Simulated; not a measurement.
Input for the program: R-r2SCAN/def2-TZVPPD on COS (SMILES O=C=S). Files ending in .json are basis or fitting sets from the Basis Set Exchange.

Input:
```yaml
crystal:
  periodic: [false, false, false]
  atoms:
    - {symbol: O, position_ang: [1.19388572, 1.01499947, 2.80680409]}
    - {symbol: C, position_ang: [0.41725650, 0.23311106, 3.15458709]}
    - {symbol: S, position_ang: [-0.62203120, -0.81337773, 3.66738049]}
basis:
  gaussian:
    orbitals: def2-TZVPPD.json
hamiltonian:
  xc: {name: r2SCAN}
scf: {lower_state_search: off}
```

The head of its log:

```
WARN dft: RAYON_NUM_THREADS=2 ignored (pool sized by the plan → 2); use --threads N
Functional definition: r2SCAN
these checks for a lower state are left out or cut short: stability, starts, cluster_reference, orbital_swaps, neighbouring_geometries, increment
integrals: 0.04 GiB planned
676 factors; their error is unknown
mean field: 0.35 GiB planned
mean field evaluation 1: about -13913.7066 eV, gradient 5.3e1 eV
mean field evaluation 2: about -13877.2698 eV, gradient 1.3e2 eV
```

**Question.** Give the final energy of this run.

**Answer.** -511.5218 hartree.
